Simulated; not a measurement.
Stretching the O1–H2 bond in OH (multiplicity 2 held). Energies count from the point at 0.977 Å.


Restricted levels (R-, RO-) in cc, def2 and unpolarised 6-31G sets keep to the state of the molecule at rest. Active spaces are followed from rest. Levels need not reach the same state.

Frozen-core correlation.

The values were computed with Gaussian orbitals. Values without a source in brackets are computed.

Energies in kcal/mol.

```csv
R (Å),RO-r2SCAN/cc-pVTZ,RO-MP2/cc-pVTZ,"SC-NEVPT2 on CASSCF(7,5)/cc-pVTZ","FIC-MRCISD+Q on CASSCF(7,5)/cc-pVTZ"
0.781,33.0,32.1,33.6,32.6
0.879,6.2,5.6,6.3,5.9
0.977,0.0,0.0,0.0,0.0
1.074,4.5,5.3,4.6,4.8
1.172,14.4,15.9,14.6,14.8
1.319,33.1,35.8,33.2,33.3
1.465,52.6,56.3,51.7,51.4
1.709,81.9,86.5,76.1,75.3
1.954,105.7,109.8,90.8,89.7
2.247,127.0,128.7,98.8,97.6
2.637,145.8,140.4,102.3,101.1
3.126,159.1,138.3,103.2,102.0
3.907,168.1,110.9,103.4,102.3
```

Doubts at one or more of the structures used: a restricted determinant that unrestricted orbitals would lower (RO-r2SCAN/cc-pVTZ, RO-MP2/cc-pVTZ).
